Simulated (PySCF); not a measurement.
Molecule: `Clc1ccco1`, C4H3ClO.

Cartesian coordinates in Å; atom numbers follow the order of the lines, from 1:
```xyz
9

Cl    2.575   -0.697   -0.143
C     0.927   -0.302   -0.043
C     0.284    0.896    0.055
C    -1.108    0.568    0.101
C    -1.183   -0.789    0.028
O     0.057   -1.324   -0.060
H     0.749    1.877    0.088
H    -1.945    1.260    0.179
H    -2.007   -1.498    0.027
```

Spin–spin couplings on one PBE0-D3(BJ)/def2-SVP geometry, PySCF 2.14.0 with density-fitted response routines, gas phase, non-relativistic, equivalent pairs averaged; isotopes ¹³C, ¹H, ¹⁷O; functional B3LYP.

Q: How do the couplings (Hz) change with the basis set? Times are CPU seconds on 1 thread of an Arm Neoverse V1, shared host. Far from the basis limit: pcJ-0, 6-31G*, def2-TZVP, cc-pVTZ.

A: 
| basis set | functions | ¹J(C5,H9) | ¹J(C3,H7) | ¹J(C4,H8) | ¹J(C2,C3) | ¹J(C4,C5) | ¹J(C3,C4) | ¹J(C2,O6) | core-s |
| --- | --- | --- | --- | --- | --- | --- | --- | --- | --- |
| pcJ-0 | 91 | 196.8 | 177.8 | 172.8 | 69.3 | 60.0 | 47.9 | 37.0 | 11 |
| 6-31G* | 94 | 200.2 | 177.4 | 172.5 | 107.1 | 92.9 | 77.3 | 9.7 | 11 |
| pcJ-1 | 196 | 217.1 | 190.9 | 186.4 | 93.5 | 77.4 | 58.0 | 26.6 | 37 |
| def2-TZVP | 210 | 206.4 | 181.1 | 176.6 | 93.3 | 76.5 | 56.4 | 29.0 | 37 |
| cc-pVTZ | 226 | 195.6 | 171.5 | 167.7 | 103.4 | 85.5 | 56.0 | 27.9 | 40 |

The Fermi-contact term samples the wavefunction at the nucleus, which is why sets with added tight s functions (names with J) are made for couplings.
